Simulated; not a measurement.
The input, for the program:

```yaml
crystal:
  periodic: [false, false, false]
  atoms:
    - {symbol: B, position_ang: [-0.157412, 0.000000, 0.205219]}
    - {symbol: Be, position_ang: [0.127737, 0.000000, -1.585027]}
    - {symbol: H, position_ang: [0.029675, 0.000000, 1.379808]}
basis:
  gaussian: {orbitals: 6-31G}
magnetization: {spin_polarized: true, initial_magnetization: 2}
correlation: {method: ccsdt_q, electrons: outside_noble_gas}
```

```sh
$ dft run in.yaml --threads 1 --pin off --events-out ev --progress --plain --max-ram 2393MiB
```

**Question.** Roughly how long does this take on 1 thread of Intel Xeon, shared host, and how much host memory?

**Answer.** 1.6 s wall and 0.14 GiB.

```
437 factors; integrals over basis functions are off by at most 2.3e-7 eV
mean field evaluation 1: about -1080.0623 eV, gradient 7.2e0 eV
mean field evaluation 2: about -1080.0645 eV, gradient 7.2e0 eV
mean field evaluation 4: about -1081.4342 eV, gradient 1.5e0 eV
mean field evaluation 8: about -1081.5670 eV, gradient 2.6e-1 eV
mean field evaluation 16: about -1081.5818 eV, gradient 8.7e-2 eV
mean field evaluation 32: about -1081.4314 eV, gradient 1.5e0 eV
mean field evaluation 64: about -1081.5963 eV, gradient 4.7e-1 eV
mean field evaluation 96: about -1081.5258 eV, gradient 5.8e-1 eV
mean field evaluation 128: about -1081.6226 eV, gradient 5.2e-1 eV
mean field evaluation 160: about -1077.9634 eV, gradient 9.3e-2 eV
mean field evaluation 192: about -1081.6276 eV, gradient 5.2e-3 eV
mean field evaluation 224: about -1078.4393 eV, gradient 4.9e0 eV
mean field -1081.62763551 eV, -39.7490824515 hartree, gradient 2.0e-6 eV, S^2 2.007115; 11 other end points of the search recorded, 0 dependent functions left out
determinant -1081.62763551 eV, -39.7490824515 hartree, with singles and doubles -1083.35603888 eV, -39.8126001038 hartree
determinant -1081.57748728 eV, -39.7472395380 hartree, with singles and doubles -1083.33935836 eV, -39.8119871058 hartree
determinant -1080.18945122 eV, -39.6962301537 hartree, with singles and doubles -1082.42822839 eV, -39.7785036970 hartree
determinant -1081.62763551 eV, -39.7490824515 hartree, with singles and doubles -1083.35606310 eV, -39.8126009939 hartree
determinant -1081.57748728 eV, -39.7472395380 hartree, with singles and doubles -1083.34357428 eV, -39.8121420380 hartree
2 core orbitals not correlated: weight in the atoms' cores, before any rotation towards them, 1.000 or more for the frozen orbitals, at most 0.000 for the correlated occupied ones
reference -1081.62763551 eV, -39.7490824515 hartree; 4, 2 occupied and 14, 16 virtual orbitals, 437 factors
second order -1.21220183 eV of doubles, -0.00000000 eV of singles
cycle   1  -1.52944951 eV  change   -3.2e-1 eV  update   5.6e-2
cycle   2  -1.75179816 eV  change   -2.2e-1 eV  update   3.1e-2
cycle   3  -1.77979207 eV  change   -2.8e-2 eV  update   1.2e-2
cycle   4  -1.78275638 eV  change   -3.0e-3 eV  update   4.0e-3
cycle   5  -1.78268816 eV  change    6.8e-5 eV  update   1.9e-3
cycle   6  -1.78257473 eV  change    1.1e-4 eV  update   7.6e-4
cycle   7  -1.78281118 eV  change   -2.4e-4 eV  update   4.1e-4
cycle   8  -1.78291620 eV  change   -1.1e-4 eV  update   2.2e-4
cycle   9  -1.78285904 eV  change    5.7e-5 eV  update   1.2e-4
cycle  10  -1.78286365 eV  change   -4.6e-6 eV  update   5.0e-5
cycle  11  -1.78287826 eV  change   -1.5e-5 eV  update   2.5e-5
cycle  12  -1.78288449 eV  change   -6.2e-6 eV  update   1.3e-5
cycle  13  -1.78288530 eV  change   -8.1e-7 eV  update   7.8e-6
cycle  14  -1.78287877 eV  change    6.5e-6 eV  update   4.3e-6
cycle  15  -1.78287557 eV  change    3.2e-6 eV  update   2.4e-6
cycle  16  -1.78287502 eV  change    5.6e-7 eV  update   1.3e-6
cycle  17  -1.78287533 eV  change   -3.2e-7 eV  update   7.2e-7
perturbative correction -0.00121743 eV, -0.0000447398 hartree
Total energy: -1083.41172827 eV, -39.8146466512 hartree
```

For the same geometry and basis full CI lies 0.3 meV lower.
